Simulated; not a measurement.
Grey tin (α-Sn) was calculated with HSE06 (plane waves, PAW).

The (111) face is cut here inside a double layer, so each outermost atom keeps one bond and has three broken. The usual cut, between double layers, breaks only one bond per surface atom and isn't the one calculated here. The unreconstructed slab, at its r²SCAN geometry, has 6 atoms, two equal faces of 18.676 Å² each and an energy of -36166.7340 eV. A bulk cell of 6 atoms with the same orientation and in-plane k mesh has -36170.1467 eV. Energies are extrapolated to zero smearing.

Run with plane-wave cutoff 500 eV, 6×6×1 k mesh (along the axes of the cell as run), Fermi–Dirac smearing 0.1 eV, scalar-relativistic PAW data made under PBE.

Worked out: γ = (E_slab − N E_bulk per atom)/2A = [-36166.7340 − 6 × (-36170.1467/6)]/(2 × 18.676) = 0.0914 eV/Å². With 16.022 J/m² per eV/Å² this is 1.46 J/m², or 1.71 eV per surface cell and face.

Note: exact exchange on metals is sensitive to the k mesh and can open a false gap; the run warned that the count of filled bands differs between k points; the run warned that its SCF threshold was loose for the stress; the run warned that its exchange threshold was loose for the stress.

The program is a code for electronic structure.
